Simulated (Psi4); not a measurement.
# CH4BN− (SMILES [H]/N=C/[BH2-]) at UB97-1/def2-TZVP (density fitting, ddCOSMO water)

What is the vertical ionisation energy of CH4BN− at UB97-1/def2-TZVP (density fitting, ddCOSMO water)? 

The results are computed with Psi4 1.11.

1 further run of the same task is left out (set aside as unsound or not needed).

### 1 The system as given

CH4BN−: 7 atoms, total charge -1, spin state doublet. As SMILES, `[H]/N=C/[BH2-]`. Geometry: relaxed at GFN2-xTB.

Bond lengths: B1–C2 1.492 Å, C2–N3 1.338 Å, B1–H4 1.195 Å, B1–H5 1.208 Å, C2–H6 1.124 Å, N3–H7 1.032 Å. Angles: B1–C2–N3 126.5°, B1–C2–H6 116.6°, N3–C2–H6 116.9°, C2–B1–H4 123.7°, C2–B1–H5 119.3°, C2–N3–H7 111.7°, H4–B1–H5 117.0°.

### 2 A single-point energy at UB97-1/def2-TZVP (density fitting, ddCOSMO water)

input.dat reads:

```
memory 1600 MB

molecule {
  -1 2
  B
  C 1 R2
  N 2 R3 1 A3
  H 1 R4 2 A4 3 D4
  H 1 R5 4 A5 2 D5
  H 2 R6 3 A6 1 D6
  H 3 R7 2 A7 6 D7

  R2 = 1.492446
  R3 = 1.338254
  A3 = 126.54192
  R4 = 1.195499
  A4 = 123.68881
  D4 = 0.05445
  R5 = 1.207948
  A5 = 116.97018
  D5 = -179.93694
  R6 = 1.123886
  A6 = 116.85681
  D6 = -179.90152
  R7 = 1.03229
  A7 = 111.6723
  D7 = 0.13473
  symmetry c1
}

set globals {
  reference uks
  scf_type mem_df
  ddx true
  ddx_model cosmo
  ddx_solvent water
  ddx_radii_set uff
}

result, w = energy("b97-1/def2-TZVP", return_wfn=True)
print_variables()
```

The run is started by

```bash
psi4 -i input.dat -o output.dat -n 1
```

output.dat:

```text
[...]
  Running in c1 symmetry.
[...]
  Nuclear repulsion =   56.828107578079262
[...]
  Multiplicity = 2
[...]
  Nalpha       = 12
  Nbeta        = 11
[...]
    Number of basis functions: 117
[...]
   @DF-UKS iter   1:  -119.76631499657300   -4.89645e-01   7.31203e-03 DIIS/ADIIS
[...]
   @DF-UKS iter  10:  -120.18462675657801   -5.26661e-08   5.05319e-07 DIIS
[...]
   @S^2 Observed:                7.597125098E-01
[...]
    Orbital Energies [Eh]
    ---------------------
    Alpha Occupied:
       1A    -14.275673     2A    -10.157991     3A     -6.668443
       4A     -0.841548     5A     -0.583678     6A     -0.443578
       7A     -0.439675     8A     -0.323641     9A     -0.304443
      10A     -0.290711    11A     -0.229595    12A     -0.135341
    Alpha Virtual:
      13A      0.049657    14A      0.053670    15A      0.074822
      16A      0.093040    17A      0.098133    18A      0.152466
      19A      0.166142    20A      0.175482    21A      0.196428
      22A      0.272033    23A      0.291757    24A      0.325223
      25A      0.358990    26A      0.375336    27A      0.394895
[...]
  @DF-UKS Final Energy:  -120.18462675657801
   => Energetics <=
    Nuclear Repulsion Energy =             56.8281075780792619
    One-Electron Energy =                -278.6262976191076177
    Two-Electron Energy =                 116.1223328726090784
    DFT Exchange-Correlation Energy =     -14.4089967308880542
    Empirical Dispersion Energy =           0.0000000000000000
    VV10 Nonlocal Energy =                  0.0000000000000000
    DD Solvation Energy =                 -0.0997728572706858
    Total Energy =                       -120.1846267565780124
[...]
 Multipole Moments:
 ------------------------------------------------------------------------------------
     Multipole            Electronic (a.u.)      Nuclear  (a.u.)        Total (a.u.)
 ------------------------------------------------------------------------------------
 L = 1.  Multiply by 2.5417464519 to convert [e a0] to [Debye]
 Dipole X            :          0.0005105           -0.0000114            0.0004991
 Dipole Y            :         -0.6913946            1.2475233            0.5561287
 Dipole Z            :          1.3390897            0.0923502            1.4314399
 Magnitude           :                                                    1.5356756
[...]
```

It took 13 s on 1 thread of Intel Xeon 6975P-C (Granite Rapids), shared host; peak memory 0.72 GiB.

### 3 Singlet neutral CH4BN at the same level

ch4bn.dat reads:

```
memory 1600 MB

molecule {
  0 1
  B     -1.66938406     0.64203445    -1.13789859
  C      0.57098075     0.06570578     0.47541730
  N      1.71846025    -2.17528264     0.71367397
  H     -2.71090661    -0.89093028    -2.42982875
  H     -2.51048226     2.76391343    -1.16724603
  H      1.37386869     1.67905946     1.59931301
  H      3.22746325    -2.08450020     1.94658798
  units bohr
  symmetry c1
}

set globals {
  reference     uks
  scf_type      mem_df
  ddx           true
  ddx_model     cosmo
  ddx_solvent   water
  ddx_radii_set uff
}

energy_value, wavefunction = energy("b97-1/def2-TZVP", return_wfn=True)
print_variables()
```

The run is started by

```bash
psi4 -i ch4bn.dat -o ch4bn.out -n 1
```

ch4bn.out:

```text
[...]
  Running in c1 symmetry.
[...]
  Nuclear repulsion =   56.828101009841745
[...]
  Multiplicity = 1
[...]
  Nalpha       = 11
  Nbeta        = 11
[...]
    Number of basis functions: 117
[...]
   @DF-UKS iter   1:  -119.86722542290914   -5.90552e-01   5.09602e-03 ADIIS/DIIS
[...]
   @DF-UKS iter   8:  -120.05992429351107   -1.47082e-08   3.25767e-07 DIIS
[...]
   @S^2 Observed:               -8.526512829E-14
[...]
    Orbital Energies [Eh]
    ---------------------
    Alpha Occupied:
       1A    -14.360346     2A    -10.227552     3A     -6.765073
       4A     -0.902726     5A     -0.646689     6A     -0.502211
       7A     -0.493139     8A     -0.386583     9A     -0.345417
      10A     -0.343938    11A     -0.284470
    Alpha Virtual:
      12A     -0.114709    13A      0.027871    14A      0.047112
      15A      0.085839    16A      0.090593    17A      0.099586
      18A      0.139820    19A      0.165739    20A      0.165866
      21A      0.176383    22A      0.258366    23A      0.275427
      24A      0.302631    25A      0.337035    26A      0.349831
[...]
  @DF-UKS Final Energy:  -120.05992429351107
   => Energetics <=
    Nuclear Repulsion Energy =             56.8281010098417454
    One-Electron Energy =                -272.9987081525224539
    Two-Electron Energy =                 110.3182084301159875
    DFT Exchange-Correlation Energy =     -14.2010961106779217
    Empirical Dispersion Energy =           0.0000000000000000
    VV10 Nonlocal Energy =                  0.0000000000000000
    DD Solvation Energy =                 -0.0064294702684401
    Total Energy =                       -120.0599242935110738
[...]
 Multipole Moments:
 ------------------------------------------------------------------------------------
     Multipole            Electronic (a.u.)      Nuclear  (a.u.)        Total (a.u.)
 ------------------------------------------------------------------------------------
 L = 1.  Multiply by 2.5417464519 to convert [e a0] to [Debye]
 Dipole X            :          0.3200984            0.1032190            0.4233174
 Dipole Y            :         -0.4587994            1.1681636            0.7093642
 Dipole Z            :          0.1157216            0.4354101            0.5511317
 Magnitude           :                                                    0.9930465
[...]
```

It took 11 s on 1 thread of Intel Xeon 6975P-C (Granite Rapids), shared host; peak memory 0.71 GiB.

### 4 Outcome

Level: UB97-1/def2-TZVP (density fitting, ddCOSMO water).

```
                                           quantity          value
                       doublet CH4BN−: total energy  -120.18463 Eh
 doublet CH4BN−: HOMO energy (highest over α and β)       -3.68 eV
  doublet CH4BN−: LUMO energy (lowest over α and β)       -1.23 eV
         doublet CH4BN−: solvent term in the energy  -262.0 kJ/mol
                               doublet CH4BN−: ⟨S²⟩          0.760
                singlet neutral CH4BN: total energy  -120.05992 Eh
               singlet neutral CH4BN: dipole moment         2.52 D
                 singlet neutral CH4BN: HOMO energy       -7.74 eV
                 singlet neutral CH4BN: LUMO energy       -3.12 eV
               singlet neutral CH4BN: HOMO–LUMO gap        4.62 eV
  singlet neutral CH4BN: solvent term in the energy   -16.9 kJ/mol
vertical detachment energy (to the singlet neutral)       3.393 eV
```

What this shows: The vertical ionisation energy comes to 3.39 eV (327 kJ/mol). The continuum is in equilibrium with both charges, so this lies below a true vertical value in solution, where the slow polarisation stays frozen. Only the singlet of the ionised species was computed; a triplet could lie lower.
